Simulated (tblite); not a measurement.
Compound: C4H10NO (doublet state).
Numbering: `[CH3:1][CH2:2][N:3]([O:4])[CH2:5][CH3:6]` (hydrogens: H7, H8, H9 on C1; H10, H11 on C2; H12, H13 on C5; H14, H15, H16 on C6)

Structure used (GFN2-xTB), in Å, numbered top down from 1:
```
atom  x, y, z in Å
C1     1.8816    0.4662    0.3890
C2     1.0707   -0.1204   -0.7687
N3     0.0116   -0.9787   -0.2975
O4     0.3072   -2.0804    0.2756
C5    -1.3619   -0.5546   -0.3776
C6    -1.6825    0.5896    0.5867
H7     2.2312   -0.3446    1.0234
H8     2.7403    1.0097    0.0040
H9     1.2763    1.1413    0.9886
H10    0.6321    0.6702   -1.3803
H11    1.7403   -0.7266   -1.3891
H12   -1.9741   -1.4253   -0.1329
H13   -1.5779   -0.2414   -1.4061
H14   -2.7448    0.8151    0.5435
H15   -1.1283    1.4881    0.3264
H16   -1.4295    0.3009    1.6036
```

Computed geometry: GFN2-xTB, gas phase. This method treats the open shell by occupation alone, without spin polarisation.

Take the most abundant isotopes and a rigid rotor. The values belong to one conformer with, in the numbering `[CH3:1][CH2:2][N:3]([O:4])[CH2:5][CH3:6]`, C1–C2–N3–O4 -67°, C2–N3–C5–C6 -69°.

(1) Give the principal moments of inertia and the rotational constants in cm⁻¹.

(2) Classify the top.

(3) What does the inertial defect say?

(4) Give the other two planar moments, Paa and Pbb, and the rms extents of the mass along the axes.

(5) Estimate the classical rotational partition function at 50 K, 100 K and 500 K.

Results:

(1) Ia = 111.60, Ib = 176.17, Ic = 234.02 u·Å²; 505379 MHz·u·Å²/I gives 4528, 2869 and 2160 MHz, that is A = 0.15105, B = 0.09569, C = 0.07203 cm⁻¹.

(2) An asymmetric top. Ray's parameter κ = (2B − A − C)/(A − C) = -0.401; −1 is the prolate and +1 the oblate limit.

(3) Not planar: Δ = Ic − Ia − Ib = -53.75 u·Å². For a rigid frame Δ = −2 Σ m c², so Σ m c² = 26.87 u·Å² lies off the ab plane: 10.13 from hydrogen and 16.74 from heavier atoms. The atom farthest from that plane is 1.49 Å away.

(4) Paa = Σ m a² = (Ib + Ic − Ia)/2 = 149.29 and Pbb = Σ m b² = (Ia + Ic − Ib)/2 = 84.73 u·Å². With the mass M = 88.08 u, the rms extents √(P/M) along a, b and c are 1.30, 0.98, 0.55 Å.

(5) Point group C1, symmetry number σ = 1; q = (√π/σ)·√((kT/h)³/(ABC)), k/h = 20836.6 MHz/K: 11300 at 50 K, 31800 at 100 K, 356000 at 500 K.

For this open shell read J as N, the rotation without spin; fine and hyperfine splittings come on top. Its GFN2-xTB frequencies are all real (lowest 65 cm⁻¹). Constants of a rigid frame at the computed geometry: no zero-point averaging, no centrifugal distortion.

Wall times with 16 atoms in the input: GFN2-xTB harmonic vibrations run, 0.38 s; GFN2-xTB geometry optimisation, 0.95 s. They ran on one thread of Arm Neoverse V1. This isn't a like-for-like benchmark. The hosts were shared, so the times are rough.
